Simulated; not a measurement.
Results of r²SCAN (PAW) for zinc-blende BeSe.

Run with plane-wave cutoff 560 eV, 12×12×12 k mesh, Fermi–Dirac smearing 0.01 eV, scalar-relativistic PAW data made under PBE.

Properties against volume:

```json
[
 {"V (Å³/atom)": "16.160", "P (GPa)": "5.56", "direct gap at Γ (eV)": "5.540", "smallest gap on the k mesh (eV)": "2.987"},
 {"V (Å³/atom)": "16.504", "P (GPa)": "3.53", "direct gap at Γ (eV)": "5.366", "smallest gap on the k mesh (eV)": "3.036"},
 {"V (Å³/atom)": "16.848", "P (GPa)": "1.68", "direct gap at Γ (eV)": "5.199", "smallest gap on the k mesh (eV)": "3.082"},
 {"V (Å³/atom)": "17.192", "P (GPa)": "0.01", "direct gap at Γ (eV)": "5.038", "smallest gap on the k mesh (eV)": "3.124"},
 {"V (Å³/atom)": "17.536", "P (GPa)": "-1.51", "direct gap at Γ (eV)": "4.882", "smallest gap on the k mesh (eV)": "3.165"},
 {"V (Å³/atom)": "17.879", "P (GPa)": "-2.89", "direct gap at Γ (eV)": "4.732", "smallest gap on the k mesh (eV)": "3.202"},
 {"V (Å³/atom)": "18.223", "P (GPa)": "-4.14", "direct gap at Γ (eV)": "4.588", "smallest gap on the k mesh (eV)": "3.238"}
]
```

The fundamental gap (3.12 eV at the equilibrium volume, with added k points) lies elsewhere than Γ–Γ.

Spin–orbit coupling is not included.
